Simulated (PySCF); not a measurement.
Ligands exchanged one at a time, C Br-H. Gas-phase values, no solvent. Strings in code marks are SMILES.

Method: ωB97X-D3(BJ)/def2-TZVP run with PySCF. All candidates: neutral, multiplicity 1. Delta-SCF ions had no search for a lower state. 

| Item | Value |
|---|---|
| HOMO | -10.50 eV |
| dipole moment | 0.93 D |
| vertical ionisation energy (Delta-SCF) | 10.62 eV |

Question: Identify which member has these values.
(A) `C`
(B) `BrCBr`
(C) `BrC(Br)(Br)Br`
(D) `BrC(Br)Br`

Answer: D, `BrC(Br)Br`. The others give `C`: -13.66 eV, 0.00 D, 14.28 eV; `BrC(Br)(Br)Br`: -10.64 eV, 0.00 D, 10.66 eV; `BrCBr`: -10.53 eV, 1.54 D, 10.70 eV
